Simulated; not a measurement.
Species: C₄H₆, SMILES `CC1C=C1` (charge 0, multiplicity 1).

### Question
Give a relaxed geometry from B3LYP-D3(BJ)/def2-TZVP.

### Answer
the end point of this relaxation (outside a Z-matrix the atoms follow the SMILES, hydrogens last).
Z-matrix (Å, degrees):
```
C
H 1 1.0916
C 1 1.5038 2 117.65
C 3 1.2894 1 64.61 2 -104.40
H 4 1.0758 3 149.28 1 -178.55
H 3 1.0758 4 149.28 5 0.00
C 1 1.5149 2 113.21 4 -151.05
H 7 1.0919 1 110.81 2 -180.00
H 7 1.0936 8 108.05 1 -122.01
H 7 1.0936 8 108.05 9 -115.98
```
